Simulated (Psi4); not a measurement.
# C3H6O2 (methyl acetate): BLYP/6-31G(d) (spherical functions)

What is the energy change on altering one bond length of C3H6O2 (methyl acetate) at BLYP/6-31G* (spherical functions)? 

The calculation is run with Psi4 1.11.

1 further run of the same task is left out (set aside as unsound or not needed).

## 1. The molecule

C3H6O2: 11 atoms, total charge 0, spin state singlet. SMILES: `COC(C)=O`. Geometry: relaxed at PBE0-D4/def2-TZVP. This is one conformer, not always the lowest.

Bond lengths: C1–O2 1.423 Å, O2–C3 1.341 Å, C3–C4 1.498 Å, C3–O5 1.201 Å, C1–H6 1.091 Å, C1–H7 1.091 Å, C1–H8 1.088 Å, C4–H9 1.092 Å, C4–H10 1.087 Å, C4–H11 1.092 Å. Some angles: C1–O2–C3 115.2°, O2–C3–C4 111.1°, O2–C3–O5 123.3°, C4–C3–O5 125.6°, O2–C1–H6 110.7°, O2–C1–H7 110.7°, O2–C1–H8 105.9°, C3–C4–H9 109.9°, C3–C4–H10 109.5°, C3–C4–H11 109.9°.

## 2. A single-point energy at BLYP/6-31G(d) (spherical functions)

Input file c3h6o2.dat:

```
memory 1600 MB

molecule system {
  0 1
  C
  O 1 1.423492
  C 2 1.341254 1 115.21527
  C 3 1.49751 2 111.05204 1 179.95056
  O 3 1.201058 2 123.29923 1 -0.01884
  H 1 1.090885 2 110.65779 3 -60.29661
  H 1 1.090927 6 108.69662 2 -121.70396
  H 1 1.087752 6 110.47272 7 -121.35719
  H 4 1.091585 3 109.8728 5 120.60174
  H 4 1.086851 9 110.06311 3 120.69189
  H 4 1.091554 10 110.10624 9 -118.10999
  units angstrom
  symmetry c1
}

set {
  basis                6-31G*
  puream               true
  e_convergence        1e-09
  d_convergence        1e-08
  scf_type             pk
  dft_radial_points    99
  dft_spherical_points 590
}

e_tot, wfn = energy('blyp', return_wfn=True)
oeprop(wfn, 'MAYER_INDICES', 'LOWDIN_CHARGES', 'QUADRUPOLE')
print_variables()
```

Started as:

```bash
psi4 c3h6o2.dat c3h6o2.out -n 1
```

c3h6o2.out:

```text
[...]
  Running in c1 symmetry.
[...]
  Nuclear repulsion =  182.525095977565428
[...]
  Multiplicity = 1
[...]
  Nalpha       = 20
  Nbeta        = 20
[...]
    Number of basis functions: 82
[...]
   @RKS iter   1:  -267.86675585301384   -1.05588e-01   1.15950e-02 ADIIS/DIIS
[...]
   @RKS iter  13:  -268.28930996844889   -2.67164e-12   1.58537e-09 DIIS
[...]
    Orbital Energies [Eh]
    ---------------------
    Doubly Occupied:
       1A    -18.828207     2A    -18.770856     3A    -10.031687
       4A     -9.962814     5A     -9.918050     6A     -1.000261
       7A     -0.912303     8A     -0.687184     9A     -0.623998
      10A     -0.498706    11A     -0.431943    12A     -0.425616
      13A     -0.405463    14A     -0.375725    15A     -0.357799
      16A     -0.346601    17A     -0.313661    18A     -0.295257
      19A     -0.246314    20A     -0.208940
[...]
  @RKS Final Energy:  -268.28930996844889
   => Energetics <=
    Nuclear Repulsion Energy =            182.5250959775654280
    One-Electron Energy =                -726.7105677460148172
    Two-Electron Energy =                 311.5618100688664640
    DFT Exchange-Correlation Energy =     -35.6656482688660148
    Empirical Dispersion Energy =           0.0000000000000000
    VV10 Nonlocal Energy =                  0.0000000000000000
    Total Energy =                       -268.2893099684488902
[...]
 Multipole Moments:
 ------------------------------------------------------------------------------------
     Multipole            Electronic (a.u.)      Nuclear  (a.u.)        Total (a.u.)
 ------------------------------------------------------------------------------------
 L = 1.  Multiply by 2.5417464519 to convert [e a0] to [Debye]
 Dipole X            :         -0.0030429            0.0042058            0.0011630
 Dipole Y            :         -1.4362960            2.1054249            0.6691289
 Dipole Z            :         -0.5244388            0.6454786            0.1210398
 Magnitude           :                                                    0.6799893
 L = 2.  Multiply by 1.3450342976 to convert [e a0^2] to [Debye ang]
 Quadrupole XX       :        -32.5301574           11.1338062          -21.3963512
 Quadrupole XY       :         -0.0031754            0.0019708           -0.0012046
[...]
```

Wall time 27 s (1 thread of Intel Xeon Platinum 8259CL at 2.50GHz (Skylake/Cascade Lake), shared host); peak memory 0.94 GiB.

## 3. The distorted shape: energy and forces at BLYP/6-31G(d) (spherical functions)

Input file job.inp:

```
memory 1.6 GB

molecule mol {
  0 1
  C
  O 1 1.423492
  C 2 1.341254 1 115.21527
  C 3 1.49751 2 111.05204 1 179.95056
  O 3 1.201058 2 123.29923 1 -0.01884
  H 1 1.9636 2 110.6578 3 -60.29661
  H 1 1.090927 2 110.65276 3 60.24896
  H 1 1.087752 7 110.46652 2 -116.93199
  H 4 1.091585 3 109.8728 5 120.60174
  H 4 1.086851 9 110.06311 3 120.69189
  H 4 1.091554 10 110.10624 9 -118.10999
  symmetry c1
}

set {
  basis                6-31G*
  puream               true
  e_convergence        1e-09
  d_convergence        1e-08
  scf_type             pk
  dft_radial_points    99
  dft_spherical_points 590
}

e, wfn = gradient('blyp', return_wfn=True)
oeprop(wfn, 'WIBERG_LOWDIN_INDICES', 'MAYER_INDICES', 'QUADRUPOLE')
```

Started as:

```bash
psi4 job.inp job.out -n 1
```

job.out:

```text
[...]
  Running in c1 symmetry.
[...]
  Nuclear repulsion =  180.049551972361257
[...]
  Multiplicity = 1
[...]
  Nalpha       = 20
  Nbeta        = 20
[...]
    Number of basis functions: 82
[...]
   @RKS iter   1:  -267.68256709416534   -1.06573e-01   1.19561e-02 ADIIS/DIIS
[...]
   @RKS iter  14:  -268.17717144959619   -7.38964e-13   1.28408e-09 DIIS
[...]
    Orbital Energies [Eh]
    ---------------------
    Doubly Occupied:
       1A    -18.853310     2A    -18.780759     3A    -10.041680
       4A    -10.010096     5A     -9.925086     6A     -1.015582
       7A     -0.923632     8A     -0.694025     9A     -0.624435
      10A     -0.496757    11A     -0.441478    12A     -0.422794
      13A     -0.415795    14A     -0.372651    15A     -0.357328
      16A     -0.349414    17A     -0.315710    18A     -0.282128
      19A     -0.230640    20A     -0.215573
[...]
  @RKS Final Energy:  -268.17717144959619
   => Energetics <=
    Nuclear Repulsion Energy =            180.0495519723612574
    One-Electron Energy =                -721.3989212194211404
    Two-Electron Energy =                 308.6634783806234736
    DFT Exchange-Correlation Energy =     -35.4912805831596998
    Empirical Dispersion Energy =           0.0000000000000000
    VV10 Nonlocal Energy =                  0.0000000000000000
    Total Energy =                       -268.1771714495961874
[...]
  -Total Gradient:
     Atom            X                  Y                   Z
    ------   -----------------  -----------------  -----------------
       1       -0.029987537739     0.013394628544     0.002254757152
       2       -0.008188145319    -0.029093449782     0.028348497454
       3        0.002015696226     0.008057781294    -0.022388304253
       4       -0.000547365970    -0.002205356281    -0.005687088856
       5        0.000662812814     0.032349345144     0.018060975947
       6        0.053454647007    -0.030939751989    -0.021031120374
       7       -0.006108138120     0.013207498222     0.006528945948
       8       -0.011440886276    -0.003517482749     0.004613126957
       9       -0.005633648056    -0.003583778990    -0.003766982440
      10        0.000126644659     0.006026955539    -0.003134623911
      11        0.005642979657    -0.003699685522    -0.003794202159
[...]
 Multipole Moments:
 ------------------------------------------------------------------------------------
     Multipole            Electronic (a.u.)      Nuclear  (a.u.)        Total (a.u.)
 ------------------------------------------------------------------------------------
 L = 1.  Multiply by 2.5417464519 to convert [e a0] to [Debye]
 Dipole X            :         -0.9640885            0.6147534           -0.3493351
 Dipole Y            :         -1.0107166            1.7571269            0.7464103
 Dipole Z            :          0.0714121            0.3804631            0.4518752
 Magnitude           :                                                    0.9398694
 L = 2.  Multiply by 1.3450342976 to convert [e a0^2] to [Debye ang]
 Quadrupole XX       :        -39.4255765           17.3852448          -22.0403317
 Quadrupole XY       :          0.8755104           -1.3176489           -0.4421385
[...]
```

It took 37 s on 1 thread of Intel Xeon Platinum 8259CL at 2.50GHz (Skylake/Cascade Lake), shared host; peak memory 0.93 GiB.

## 4. Outcome

At BLYP/6-31G* (spherical functions):

| quantity | value |
| --- | --- |
| first shape: total energy | -268.28931 Eh |
| first shape: dipole moment | 1.73 D |
| first shape: HOMO energy | -5.69 eV |
| first shape: LUMO energy | -0.18 eV |
| first shape: HOMO–LUMO gap | 5.51 eV |
| distorted shape: total energy | -268.17717 Eh |
| distorted shape: dipole moment | 2.39 D |
| distorted shape: HOMO energy | -5.87 eV |
| distorted shape: LUMO energy | -2.31 eV |
| distorted shape: HOMO–LUMO gap | 3.56 eV |
| distorted shape: largest force on an atom | 3.355 eV/Å |
| energy change with the C1–H6 bond stretched from 1.091 to 1.964 Å | 3.051 eV |

In words: One bond (distorted shape) is far stretched, which a spin-restricted single reference describes badly; a broken-symmetry solution may lie lower. With the C1–H6 bond stretched from 1.091 to 1.964 Å the energy rises by 3.05 eV (294 kJ/mol). The first shape isn't relaxed at this level, so the change isn't measured from a minimum. A restricted reference can't describe the breaking bond well at this length.
